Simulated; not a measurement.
# How the smallest direct gap on the k points sampled of chalcopyrite AgAlS2 moves with the method

No measured value is used here.

| level (code) | value (eV) |
|---|---|
| LDA+SOC | 1.73 |
| BLYP | 2.01 |
| RPBE | 2.10 |
| r²SCAN+SOC | 2.49 |
| HSE06+SOC | 3.11 |

Computed values are for a static lattice. Levels without +SOC have no spin–orbit coupling; where heavier elements are present it shifts gaps, mostly down, and can invert bands.  Values are at one published cell from a computational study, not a measured one (atoms relaxed with PBEsol). Cutoffs and k meshes differ between the levels. The program's density-functional and Hartree–Fock values are scalar-relativistic unless marked +SOC, with PAW data made under PBE.

The program is an electronic-structure code.
